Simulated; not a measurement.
Working through a ranking of conformers of C₃H₆N₂O, SMILES N=CCC(N)=O

With the Python package of the program (0.2.0).

Interactive session:
```pycon
>>> import dft as az
>>> from rdkit import Chem
>>> from rdkit.Chem import AllChem
>>> rd = Chem.AddHs(Chem.MolFromSmiles("N=CCC(N)=O"))
>>> ids = list(AllChem.EmbedMultipleConfs(rd, numConfs=20, randomSeed=37, pruneRmsThresh=0.4))
>>> field = [energy for _, energy in AllChem.MMFFOptimizeMoleculeConfs(rd)]
>>> distinct = {round(e, 2): i for i, e in zip(ids, field)}
>>> chosen = sorted(distinct.items())[:3]
>>> found = []
>>> for force_field, index in chosen:
...     c3h6n2o = az.Crystal.molecule()
...     for atom, xyz in zip(rd.GetAtoms(), rd.GetConformer(index).GetPositions()):
...         c3h6n2o = c3h6n2o.atom(atom.GetSymbol(), xyz.round(5).tolist())
...     calculation = c3h6n2o.calculation().basis(gaussian="cc-pVDZ").functional("pbe")
...     found.append(calculation.run(threads=1).report["free_energy_ev"])
...
>>> print("conformer   MMFF (kcal/mol)   this level (eV)")
conformer   MMFF (kcal/mol)   this level (eV)
>>> for (force_field, index), e in zip(chosen, found):
...     print(f"{index:9d} {force_field - chosen[0][0]:17.2f} {(e - min(found)):17.3f}")
...
        5              0.00             0.000
        3              3.12             0.080
```

The conformers keep their force-field geometries. Run time: 7.9 s on 1 thread of Arm Neoverse V1, on a shared host, peak memory 0.27 GiB.
